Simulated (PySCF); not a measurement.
# One shape, several levels: C4H5NS (2-methylthiazole)

We compute a comparison of 3 runs (B2PLYP/def2-SVP, M06-2X/def2-SVP, SCS-MP2/def2-SVP) of C4H5NS (2-methylthiazole). 

The results are computed with PySCF 2.14.0.

1 further run of the same task is left out (set aside as unsound or not needed).

### Step 1. The molecule

The species is C4H5NS (11 atoms), meant as a singlet with charge 0. As SMILES, `Cc1nccs1`. The coordinates come from a GFN2-xTB relaxation.

Bond lengths: C1–C2 1.480 Å, C2–N3 1.281 Å, N3–C4 1.354 Å, C4–C5 1.356 Å, C2–S6 1.761 Å, C5–S6 1.721 Å, C1–H7 1.086 Å, C1–H8 1.089 Å, C1–H9 1.089 Å, C4–H10 1.075 Å, C5–H11 1.071 Å. Some angles: C1–C2–N3 125.3°, C1–C2–S6 121.1°, N3–C2–S6 113.7°, C2–N3–C4 112.5°, N3–C4–C5 115.2°, C4–C5–S6 110.3°, C2–S6–C5 88.2°, C2–C1–H7 109.1°, C2–C1–H8 110.5°, C2–C1–H9 110.4°.

### Step 2. A single-point energy at B2PLYP/def2-SVP (run 1)

The input, input.py:

```python
from pyscf import gto, dft, mp

system = gto.M(
    atom='''
C     -1.231516    -1.441502     3.148983
C     -0.319061    -0.336371     0.747141
N      1.938802    -0.521016    -0.107412
C      2.240762     0.678563    -2.348268
C      0.142977     1.832770    -3.261478
S     -2.356224     1.406977    -1.224240
H      0.305493    -2.465091     4.045582
H     -2.798703    -2.728292     2.799535
H     -1.894072     0.039514     4.415156
H      4.063573     0.647004    -3.242902
H     -0.092011     2.887445    -4.972096
''',
    basis='def2-svp',
    unit='bohr',
    verbose=3,
    charge=0,
    max_memory=1860,
)

mf = dft.RKS(system)
mf.xc = '0.53*HF + 0.47*B88, 0.73*LYP'
mf.grids.level = 5
mf.conv_tol = 1e-10
mf.kernel()
if not mf.converged:
    mf = mf.newton().run(mf.mo_coeff, mf.mo_occ)

pt = mp.MP2(mf, frozen=10).run()
etot = mf.e_tot + 0.27 * pt.e_corr
print('PT2 part  %.8f' % (0.27 * pt.e_corr))
print(f'total energy: {etot:.8f} hartree')
```

On the command line:

```bash
$ OMP_NUM_THREADS=1 python input.py
```

Log:

```text
converged SCF energy = -607.446882906133
E(RMP2) = -608.469729065066  E_corr = -1.02284615893359
E(SCS-RMP2) = -608.439819710742  E_corr = -0.992936804609236
PT2 part  -0.27616846
total energy: -607.72305137 hartree
```

Wall time 48 s (1 thread of Intel Xeon at 2.70GHz, shared host); peak memory 0.62 GiB.

### Step 3. The energy at M06-2X/def2-SVP (run 2)

The input, job.py:

```python
from pyscf import gto, dft

mol = gto.M(
    atom='''
C     -0.651690    -0.762810     1.666370
C     -0.168840    -0.178000     0.395370
N      1.025970    -0.275710    -0.056840
C      1.185760     0.359080    -1.242650
C      0.075660     0.969860    -1.725900
S     -1.246860     0.744540    -0.647840
H      0.161660    -1.304470     2.140830
H     -1.481010    -1.443750     1.481450
H     -1.002300     0.020910     2.336400
H      2.150350     0.342380    -1.716070
H     -0.048690     1.527970    -2.631120
''',
    max_memory=1860,
    basis='def2-svp',
    spin=0,
    verbose=3,
)

mf = dft.RKS(mol)
mf.xc = 'm06-2x'
mf.conv_tol = 1e-10
mf.grids.level = 5
mf.kernel()
if not mf.converged:
    mf = mf.newton().run(mf.mo_coeff, mf.mo_occ)

etot = mf.e_tot
print(f'total energy: {etot:.8f} hartree')
```

On the command line:

```bash
$ OMP_NUM_THREADS=1 python job.py
```

Log:

```text
converged SCF energy = -607.979286770718
total energy: -607.97928677 hartree
```

Wall time 65 s (1 thread of Intel Xeon at 2.70GHz, shared host); peak memory 0.64 GiB.

### Step 4. The energy at SCS-MP2/def2-SVP (run 3)

The input, run.py:

```python
# 2-methylthiazole
from pyscf import gto, mp

mol = gto.M(
    atom='''
C       -0.651690      -0.762810       1.666370
C       -0.168840      -0.178000       0.395370
N        1.025970      -0.275710      -0.056840
C        1.185760       0.359080      -1.242650
C        0.075660       0.969860      -1.725900
S       -1.246860       0.744540      -0.647840
H        0.161660      -1.304470       2.140830
H       -1.481010      -1.443750       1.481450
H       -1.002300       0.020910       2.336400
H        2.150350       0.342380      -1.716070
H       -0.048690       1.527970      -2.631120
''',
    charge=0,
    basis='def2-svp',
    verbose=3,
    spin=0,
    max_memory=1860,
)

hf = mol.RHF()
hf.conv_tol = 1e-10
hf.kernel()
if not hf.converged:
    hf = hf.newton().run(hf.mo_coeff, hf.mo_occ)

pt = mp.MP2(hf, frozen=10).run()
e_tot = hf.e_tot + 1.2 * pt.e_corr_os + pt.e_corr_ss / 3
print(f'total energy: {e_tot:.8f} hartree')
```

On the command line:

```bash
$ OMP_NUM_THREADS=1 python run.py
```

Log:

```text
converged SCF energy = -606.064581233455
E(RMP2) = -606.890279110147  E_corr = -0.825697876692664
E(SCS-RMP2) = -606.868282565699  E_corr = -0.803701332244838
total energy: -606.86828257 hartree
```

It took 4.5 s on 1 thread of Intel Xeon at 2.70GHz, shared host; peak memory 0.36 GiB.

### Step 5. The series

```csv
run,level,frozen core orbitals,integration grid,energy (Eh),dipole moment (D) of the reference,HOMO energy (eV),LUMO energy (eV),wall time
1,B2PLYP/def2-SVP,10,5,-607.723051,1.17,-7.68,0.90,48 s
2,M06-2X/def2-SVP,–,5,-607.979287,1.15,-8.04,0.37,65 s
3,SCS-MP2/def2-SVP,10,–,-606.868283,1.14,-9.09,3.20,4.5 s
```

### Step 6. Results

| quantity | value |
| --- | --- |
| run 3: total energy | -606.86828 Eh |
| run 3: dipole moment (Hartree–Fock density) | 1.14 D |
| run 3: HOMO energy (Hartree–Fock orbitals) | -9.09 eV |
| run 3: LUMO energy (Hartree–Fock orbitals) | 3.20 eV |
| run 3: HOMO–LUMO gap (Hartree–Fock orbitals) | 12.29 eV |
| run 3: correlation energy (10 core orbitals frozen) | -803.7 mEh |

**Reading.** Totals of different functionals can't be ranked against each other. All runs together took 2 min, the longest 65 s.
